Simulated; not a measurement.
Cost and result for the atomization energy of C$_{4}$H$_{6}$N$_{2}$, SMILES `Cc1ncc[nH]1` (12 atoms, 12 bonds).

Z-matrix (Å, degrees):
```
C
C 1 1.483
H 1 1.094 2 111.8
H 1 1.094 2 111.8 3 -121.0
H 1 1.088 2 108.4 3 119.5
N 2 1.310 1 125.9 3 -120.7
N 2 1.359 1 123.4 3 59.4
C 6 1.369 2 106.0 1 -179.9
C 7 1.371 2 107.9 1 179.9
H 7 1.005 2 126.2 1 -0.1
H 8 1.079 6 121.6 2 -180.0
H 9 1.077 7 122.4 2 180.0
```

The species carries charge 0 and has multiplicity 1. All single points use the PBE0-D4/def2-TZVP geometry. Program: an electronic-structure code. All runs use 4 threads of an Arm Neoverse V1 on a shared host. Times are those of one run each, without the atoms' runs, and a repeat can differ threefold. Electronic energies, without spin–orbit coupling; frozen cores. CCSD(T)/CBS adds CCSD(T) − MP2 in def2-TZVPP to the MP2 limit, and its time is that of the two runs behind it. T1 = 0.012. HSE06 is the plane-wave form, built on full-range PBE exchange.

CCSD(T)/CBS is a level of theory with its own doubt, some kJ/mol a heavy atom from the limit and from the frozen cores, so smaller differences don't rank the functionals.

| level | functions | wall time |
| --- | --- | --- |
| LDA (SPW92)/def2-TZVPP | 270 | 1.5 s |
| BLYP-D4/def2-TZVPP | 270 | 2.6 s |
| revPBE-D4/def2-TZVPP | 270 | 2.7 s |
| PBE0-D4/def2-TZVPP | 270 | 3.4 s |
| HSE06-D4/def2-TZVPP | 270 | 3.7 s |
| CAM-B3LYP-D4/def2-TZVPP | 270 | 3.8 s |
| r2SCAN-D4/def2-TZVPP (with forces) | 270 | 6 s |
| ωB97X-V/def2-TZVPP | 270 | 9 s |
| CCSD(T)/def2-SVP | 114 | 9.5 s |
| ωB97M-V/def2-TZVPP (with forces) | 270 | 14 s |
| MP2/def2-QZVPP | 522 | 33 s |
| CCSD(T)/def2-TZVPP | 270 | 4.7 min |
| CCSD(T)/CBS(def2) | – | 5.2 min |

Q: What atomization energy does each give, and how far from CCSD(T)/CBS? (Best estimate.)

A: the program gave:
```tsv
level	atomization (kJ/mol)	difference from CCSD(T)/CBS	per bond
LDA (SPW92)/def2-TZVPP	6127.6	912.0	76.0
BLYP-D4/def2-TZVPP	5283.1	67.5	5.6
revPBE-D4/def2-TZVPP	5304.4	88.8	7.4
PBE0-D4/def2-TZVPP	5317.0	101.4	8.5
HSE06-D4/def2-TZVPP	5322.0	106.4	8.9
CAM-B3LYP-D4/def2-TZVPP	5276.1	60.5	5.0
r2SCAN-D4/def2-TZVPP (with forces)	5251.8	36.2	3.0
ωB97X-V/def2-TZVPP	5256.7	41.1	3.4
CCSD(T)/def2-SVP	4977.3	-238.3	-19.9
ωB97M-V/def2-TZVPP (with forces)	5261.9	46.3	3.9
MP2/def2-QZVPP	5294.4	78.8	6.6
CCSD(T)/def2-TZVPP	5068.4	-147.2	-12.3
CCSD(T)/CBS(def2)	5215.6	0.0	0.0
```

From BLYP to BHLYP (50 % exact exchange), in def2-TZVPP and without D4, the atomization energy moves by −199.8 kJ/mol: exact exchange takes away binding that semilocal exchange gives to molecules. In def2-TZVPP, CCSD(T) changes the Hartree–Fock value by +1428.4 kJ/mol (the triples alone add +105.5 kJ/mol) and MP2 changes it by +1567.3 kJ/mol; breaking electron pairs costs correlation energy, which Hartree–Fock lacks. The D4 term adds +40.2 kJ/mol with B3LYP and +21.0 kJ/mol with PBE0; it sums over pairs of atoms, weighted by their polarisabilities, and B3LYP, whose exchange is more repulsive, gets the larger term.

B3LYP here is the variant with VWN-RPA as its local correlation; programs differ in this.
